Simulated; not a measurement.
A nudged elastic band was laid between two geometries of AlH3 + H3P (8 atoms, charge 0, multiplicity 1).

These are results of RKS PBE-D4/6-31G*, not measurements.

```json
{"movable images": "7", "climbing image": "yes", "spring": "5.0 eV/Å²", "optimiser": "quadratic models (default)", "start path": "through a guess of the saddle point", "force threshold": "0.03 eV/Å", "iteration limit": "60", "end points": "relaxed"}
```

Image 0:

```xyz
8
Properties=species:S:1:pos:R:3
Al 0.021 0.060 0.132
H -0.084 0.740 1.585
H 1.456 -0.079 -0.573
H -1.319 -0.245 -0.695
P 0.180 -2.977 1.202
H -0.664 -2.799 0.055
H 1.377 -2.648 0.486
H -0.020 -1.629 1.695
```

Image 8:

```xyz
8
Properties=species:S:1:pos:R:3
Al 0.112 -0.704 -0.101
H -0.130 0.644 1.857
H 1.444 0.168 -0.288
H -1.320 -0.134 -0.539
P 0.242 -2.866 0.824
H -0.635 -3.438 -0.160
H 1.442 -3.211 0.115
H -0.206 -0.038 2.177
```

(1) What changes between the two ends?

(2) What energy profile does the band end with?

(3) What is the geometry of the highest image?

(4) What are the harmonic wavenumbers there?

The band took 8 iterations and roughly 100 core-seconds.

Answers

(1) Bonds broken: Al1–H2, P5–H8. Bonds formed: Al1–P5, H2–H8. AlH3 + H3P becomes AlH4P + H2.

(2) The run converged. The highest image is number 3 of 0 to 8, 16.4 kcal/mol above the first end and 23.4 kcal/mol above the last; the last end lies 7.0 kcal/mol below the first. A vibrational analysis at the climbing image gives one clearly imaginary mode, 1072i cm⁻¹: a first-order saddle point. The orbitals stay closed-shell, which can raise the energy where a bond breaks towards radicals; this wasn't checked here.

```
image  path coordinate (Å)  energy (kcal/mol)  Al1–H2 (Å)  P5–H8 (Å)  Al1–P5 (Å)
    0                 0.00                0.0        1.61       1.45        3.22
    1                 0.37                1.3        1.61       1.46        3.08
    2                 0.74                8.6        1.64       1.55        2.84
    3                 1.12               16.4        1.72       1.78        2.65
    4                 1.46                8.9        1.86       2.04        2.48
    5                 1.81               -0.4        2.04       2.30        2.38
    6                 2.16               -5.1        2.18       2.59        2.36
    7                 2.50               -6.7        2.29       2.90        2.36
    8                 2.85               -7.0        2.39       3.17        2.35
```

(3) 
```xyz
8
Properties=species:S:1:pos:R:3
Al 0.048 -0.296 0.015
H -0.061 0.174 1.665
H 1.506 0.048 -0.520
H -1.404 -0.159 -0.618
P 0.131 -2.675 1.181
H -0.655 -2.961 0.016
H 1.395 -2.756 0.511
H -0.013 -0.955 1.635
```

(4) 1072i, 85, 286, 390, 494, 548, 622, 651, 673, 957, 1073, 1167, 1504, 1688, 1909, 1938, 2349, 2377 cm⁻¹.

The run took 100 s on 1 thread of Arm Neoverse V1, on a shared host, peak memory 0.095 GiB.
